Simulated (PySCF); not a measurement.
Work out the structure from these simulated measurements.

Formula: C4H11P2; charge +1.

- 13C NMR: chemical shifts (computed TMS as zero) by class: 155.5 (1 C), 125.6 (1 C), 22.3 (1 C), 11.5 (1 C) ppm [GIAO PBE0/pcSseg-1]
- UV, first state: lowest singlet excitation: 6.46 eV (192 nm, f = 0.322) [TDDFT CAM-B3LYP/def2-SVPD]
- Triplet: lowest triplet excitation (Tamm–Dancoff): 4.25 eV [TDA CAM-B3LYP/def2-SVPD]
- 1H NMR: chemical shifts (computed TMS as zero) by class: 7.32 (1 H), 7.04 (1 H), 6.27 (1 H), 5.70 (1 H), 3.28 (2 H), 2.80 (1 H), 2.40 (1 H), 1.63 (3 H) ppm [GIAO PBE0/pcSseg-1]
- Polarisability: 93.2 au [CAM-B3LYP/def2-SVPD]
- NMR, other nuclei: isotropic shieldings of nuclei other than C and H, by class: 324 (1 P), 543 (1 P) ppm [GIAO PBE0/pcSseg-1]
- Rotational structure: rotational constants A, B, C: 2.631, 1.633, 1.094 GHz [GFN2-xTB]

Gas-phase values; electronic properties from PySCF, density fitting. Levels stand in brackets. Geometry: GFN2-xTB, one conformer, isolated ion. NMR classes are plain means over equivalent atoms (diastereotopic ones count apart unless rotation or inversion swaps them), as if these changed places fast.

Problem. Propose a structure and show how it fits.

Solution. Numbering: `[CH2:1]=[CH:2][P@@H+:3]([PH2:4])[CH2:5][CH3:6]`. 4 carbons fall into 4 classes; from least to most shielded: terminal =CH2 carbon [C1] (155.5 ppm), alkene CH carbon [C2] (125.6 ppm), sp3 carbon bound to phosphorus [C5] (22.3 ppm), methyl carbon [C6] (11.5 ppm). Hydrogen classes from least to most shielded: 1 H on a terminal =CH2 carbon, C1 (7.32 ppm), 1 H on a terminal =CH2 carbon, C1 (7.04 ppm), 1 H on an alkene CH carbon, C2 (6.27 ppm), 1 H on a phosphorus bonded to 2 C, P and H, P3 (5.70 ppm), 2 H on a three-coordinate phosphorus, P4 (3.28 ppm), 1 H on an sp3 carbon bound to phosphorus, C5 (2.80 ppm), 1 H on an sp3 carbon bound to phosphorus, C5 (2.40 ppm), 3 H on a methyl carbon, C6 (1.63 ppm, a mean of values up to 1.0 ppm apart in this geometry). The other shieldings belong to: 324 ppm, phosphorus bonded to 2 C, P and H [P3]; 543 ppm, three-coordinate phosphorus [P4]. S1 is mainly HOMO→LUMO (weight 0.81); the largest Löwdin shares of the orbital it empties are 0.40 on the three-coordinate phosphorus, 0.20 on the alkene CH carbon, 0.18 on the terminal =CH2 carbon and 0.06 on the phosphorus bonded to 2 C, P and H, of the orbital it fills 0.28 on the terminal =CH2 carbon, 0.21 on the three-coordinate phosphorus, 0.20 on the alkene CH carbon and 0.15 on the phosphorus bonded to 2 C, P and H. The optimised geometry has point group C1 and is an asymmetric top. Structure: `C=C[P@@H+](P)CC`. Computed isomers that give other values at the same levels: `C=CC[P@H+](C)P` (13C chemical shifts (computed TMS as zero) by class: 142.2 (1 C), 128.0 (1 C), 33.0 (1 C), 5.2 (1 C) ppm); `C=C(C)[PH2+]CP` (13C chemical shifts (computed TMS as zero) by class: 158.3 (1 C), 124.0 (1 C), 22.5 (1 C), 4.8 (1 C) ppm); `C1C[PH2+]CCP1` (13C chemical shifts (computed TMS as zero) by class: 20.0 (2 C), 19.1 (2 C) ppm). The assignments are read from this structure; whether some other isomer fits the data as well wasn't checked. The mirror image fits equally.

The values belong to the conformer `[CH2:1]=[CH:2][P@@H+:3]([PH2:4])[CH2:5][CH3:6]`: C1–C2–P3–P4 110°, C2–P3–C5–C6 -179°, H–P4–P3–C2 -39°, H–P4–P3–C2 55°.

Wall times with 17 atoms in the input: PBE0/pcSseg-1 NMR shielding (4 runs), 23 to 60 s each; TDDFT CAM-B3LYP/def2-SVPD, 2.3 min. They ran on one thread of Arm Neoverse N1 or Arm Neoverse V1 (where recorded). The times give a sense of scale, and aren't a controlled comparison. Some hosts were shared with other jobs.
